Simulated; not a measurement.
**Smallest direct gap on the k points sampled of CsCl-type TlBr at several levels of theory**

No measured value is used here.

```json
[
 {"level (code)": "LDA+SOC", "value (eV)": "1.46"},
 {"level (code)": "BLYP", "value (eV)": "1.98"},
 {"level (code)": "PBE+SOC", "value (eV)": "?"},
 {"level (code)": "HSE06+SOC", "value (eV)": "2.34"},
 {"level (code)": "Hartree–Fock", "value (eV)": "7.70"}
]
```

### Question
Fill in the missing entries.

### Answer

- PBE+SOC, value (eV): 1.65

At these levels the smallest gap is indirect and lower: LDA+SOC 1.08, PBE+SOC 1.24, HSE06+SOC 1.91 eV. Computed values are for a static lattice. Spin–orbit coupling is included only where a level's name says +SOC; with heavier elements it mostly lowers gaps and can invert bands.  Values are at the measured cell. Cutoffs and k meshes differ between the levels. The program's density-functional and Hartree–Fock values are scalar-relativistic unless marked +SOC, with PAW data made under PBE.
